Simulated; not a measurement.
# Two structures, one formula

The two ends of one reaction step of C3H5NO, closed shell (PBE0-D4/def2-TZVP).

A:

```tsv
atom	x (Å)	y (Å)	z (Å)
H1	-0.4433	-0.0394	1.5375
N2	0.4853	-0.4096	1.3540
C3	0.8922	-0.3947	0.0854
H4	1.8863	-0.7929	-0.0977
C5	0.1448	0.0803	-0.9547
C6	-1.1655	0.6101	-0.7461
O7	-1.7305	0.6895	0.3429
H8	1.0687	-0.7681	2.0851
H9	0.5538	0.0544	-1.9549
H10	-1.6916	0.9703	-1.6515
```

B:

```csv
atom,x (Å),y (Å),z (Å)
H1,-0.9208,0.2245,1.1369
N2,0.5125,-0.4210,1.3521
C3,0.9603,-0.4324,0.1438
H4,1.9547,-0.8227,-0.0932
C5,0.1694,0.0672,-0.9371
C6,-1.0726,0.5623,-0.6927
O7,-1.6163,0.6178,0.4955
H8,1.1611,-0.7998,2.0314
H9,0.5538,0.0532,-1.9463
H10,-1.7021,0.9507,-1.4904
```

Program: an electronic-structure code. Basis: def2-TZVPP. Cores are frozen in the correlated methods. B3LYP uses VWN-RPA correlation.

**Question.** Which structure is lower at CCSD(T), and by how much? (An estimate is asked for; the value comes from the calculation.)

**Answer.** Computed: A, by 0.241 eV (electronic energy, against the other). By their contacts, A is C₃H₅NO (NC=CC=O) and B is C₃H₅NO (N=CC=CO).

All methods give the same order:

```json
{"method": "SPW92", "E(B) − E(A) (eV)": "0.201"}
{"method": "PBE-D4", "E(B) − E(A) (eV)": "0.283"}
{"method": "BLYP-D4", "E(B) − E(A) (eV)": "0.326"}
{"method": "r2SCAN-D4", "E(B) − E(A) (eV)": "0.305"}
{"method": "B97M-V", "E(B) − E(A) (eV)": "0.353"}
{"method": "PBE0-D4", "E(B) − E(A) (eV)": "0.305"}
{"method": "B3LYP-D4", "E(B) − E(A) (eV)": "0.341"}
{"method": "r2SCAN0-D4", "E(B) − E(A) (eV)": "0.318"}
{"method": "BHLYP-D4", "E(B) − E(A) (eV)": "0.374"}
{"method": "CAM-B3LYP-D4", "E(B) − E(A) (eV)": "0.335"}
{"method": "wB97X-V", "E(B) − E(A) (eV)": "0.329"}
{"method": "wB97M-V", "E(B) − E(A) (eV)": "0.313"}
{"method": "B2PLYP", "E(B) − E(A) (eV)": "0.324"}
{"method": "PBE-QIDH", "E(B) − E(A) (eV)": "0.297"}
{"method": "RPA on PBE", "E(B) − E(A) (eV)": "0.251"}
{"method": "HF", "E(B) − E(A) (eV)": "0.467"}
{"method": "MP2", "E(B) − E(A) (eV)": "0.259"}
{"method": "CCSD", "E(B) − E(A) (eV)": "0.274"}
{"method": "CCSD(T)", "E(B) − E(A) (eV)": "0.241"}
```

T1 diagnostic: at most 0.018.

For scale, one of the runs: CCSD(T)/def2-TZVPP, 225 basis functions, launched by `dft run in.yaml --threads 4 --pin off --events-out ev --progress --plain --max-ram 9574MiB`. The run took 51 s on 4 CPU threads of an Intel Xeon Platinum 8375C (shared host), with 4 GiB of host memory at its peak.
